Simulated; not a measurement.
Two isomers of C4H4ClF: A = `FC#CCCCl`, B = `C#CC(C)(F)Cl`.

Calculated with an electronic-structure code (gas phase, PBE0-D4/def2-TZVP geometries, no zero-point term in ΔE). CBS: MP2 limit from def2 TZ/QZ plus the TZ coupled-cluster correction, frozen cores. Functionals use def2-TZVPP. B3LYP here is the variant with VWN-RPA as its local correlation; programs differ in this. One conformer a species, not always the lowest.

Problem. Which is lower in electronic energy at CCSD(T)/CBS, and by how much? (An estimate is asked.)

Solution. The program gave: B, by 64.4 kJ/mol.

Problem. Give E(B) − E(A) in kJ/mol with B3LYP, CCSD(T)/def2-TZVPP, PBE0-D4, MP2/def2-TZVPP, CCSD/def2-TZVPP, ωB97M-V, B2PLYP. (Estimate.)

Solution. The program gave: B3LYP -53.8, CCSD(T)/def2-TZVPP -63.7, PBE0-D4 -50.7, MP2/def2-TZVPP -66.1, CCSD/def2-TZVPP -60.4, ωB97M-V -61.1, B2PLYP -59.7. None reverses the order clearly.

Largest T1 diagnostic: 0.011.

In def2-TZVPP, CCSD(T) changes the Hartree–Fock value by −12.0 kJ/mol (the triples alone add −3.3 kJ/mol) and MP2 changes it by −14.4 kJ/mol. The D4 term adds −4.4 kJ/mol with B3LYP and −2.3 kJ/mol with PBE0; it sums over pairs of atoms, weighted by their polarisabilities, and B3LYP, whose exchange is more repulsive, gets the larger term.

Wall-clock times of runs on species here (10 atoms): PBE0-D4/def2-TZVPP single point (2 runs), 2.9 to 3 s each; CCSD(T)/def2-TZVPP single point (2 runs), 2.1 to 3 min each. They ran on 4 threads of Arm Neoverse V1 or Intel Xeon Platinum 8259CL. The hosts were shared with other jobs. The program was a development build.
